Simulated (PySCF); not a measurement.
**EPR parameters of C3H4NO**

C₃H₄NO (doublet state).
Cartesian coordinates in Å at the GFN2-xTB level; atoms count from 1:
```
atom  x, y, z in Å
N1     1.972    0.727   -0.161
C2     1.205   -0.285   -0.426
C3    -0.134   -0.394   -0.146
C4    -1.400    0.057    0.367
O5    -1.176   -1.221   -0.262
H6     1.488    1.494    0.303
H7     1.675   -1.129   -0.921
H8    -2.008    0.746   -0.208
H9    -1.608    0.011    1.429
```

The hyperfine couplings belong to this conformer and change with its torsions.

The species is `C1[C](O1)/C=N\[H]` [radical].

Method: UKS B3LYP, pcH-1 on C H N O, non-relativistic, mean-field spin-orbit, GIAO (PySCF 2.14.0). The structure is a single GFN2-xTB conformer in the gas phase; no vibrational or solvent corrections. The geometry wasn't refined by DFT: couplings that depend on bond lengths, twists or pyramidal angles can differ widely from those at the functional's own minimum. The SCF solution wasn't tested for stability.

* g1, g2, g3: 2.00209, 2.00357, 2.00548
* g_iso: 2.00371
* Form of g: rhombic: the two nearest values differ by 44 % of g3 − g1
* ⟨S²⟩: 0.7698 (exact 0.7500)
* α and β electrons: 19, 18
* Total energy: -246.59010 Eh
* Basis functions: 165

Hyperfine couplings atom by atom, in 10⁻⁴ cm⁻¹; T1 to T3 are the principal values of the dipolar part (1 × 10⁻⁴ cm⁻¹ = 2.998 MHz):

| atom | isotope | a_iso | T1 | T2 | T3 | Mulliken spin population |
| --- | --- | --- | --- | --- | --- | --- |
| N1 | 14N | 6.2 | -8.3 | -8.1 | 16.3 | 0.53 |
| C2 | 13C | -13.9 | -6.8 | 2.1 | 4.7 | -0.17 |
| C3 | 13C | 17.8 | -16.9 | -16.2 | 33.1 | 0.56 |
| C4 | 13C | -4.7 | -1.2 | 0.1 | 1.1 | -0.04 |
| O5 | 17O | -5.3 | -18.8 | 8.7 | 10.1 | 0.13 |
| H6 | 1H | -11.3 | -8.4 | -2.3 | 10.7 | -0.02 |
| H7 | 1H | 1.6 | -1.9 | 0.2 | 1.7 | 0.00 |
| H8 | 1H | 2.6 | -1.4 | -0.8 | 2.2 | 0.00 |
| H9 | 1H | 2.6 | -1.4 | -0.8 | 2.2 | 0.00 |

The largest Mulliken spin populations are on C3 (+0.56), N1 (+0.53), C2 (-0.17) and O5 (+0.13). The positive populations add up to 1.23 and the negative ones to -0.23, together 2S = 1. The angles at C3 add up to 360.0°, so it is planar.

C3, the radical centre as drawn in `[H]/N=C\[C]1CO1`, holds a spin population of +0.56 out of 1.

Axes: g2 points within 15° of the C3–O5 bond and g3 points within 4° of the C2–H7 bond.

Under fast tumbling the dipolar parts average out, and these isotropic splittings remain: 1 × 1H (H6, I = 1/2, 2 lines) with 1.21 mT, 1 × 14N (N1, I = 1, 3 lines) with 0.66 mT, 2 × 1H (H8/H9, I = 1/2, 3 lines) with 0.28 mT and 1 × 1H (H7, I = 1/2, 2 lines) with 0.18 mT.

The 13C coupling of C3 (53.3 MHz) shows only in satellite lines or after enrichment, since that isotope makes up about 1.07 % of natural carbon.

The 17O coupling of O5 (-15.8 MHz) shows only in satellite lines or after enrichment, since that isotope makes up about 0.038 % of natural oxygen.

The spin density at the nucleus, in bohr⁻³, is negative for C2 (-0.0372), C4 (-0.0125) and H6 (-0.0076), for instance. A restricted open-shell determinant has no negative spin density anywhere; here it arises because α and β orbitals differ (spin polarisation).

Hardware: Arm Neoverse V2, one thread, shared host. Cost: 13 s wall (grids of density and orbitals included), 0.57 GiB resident at most.
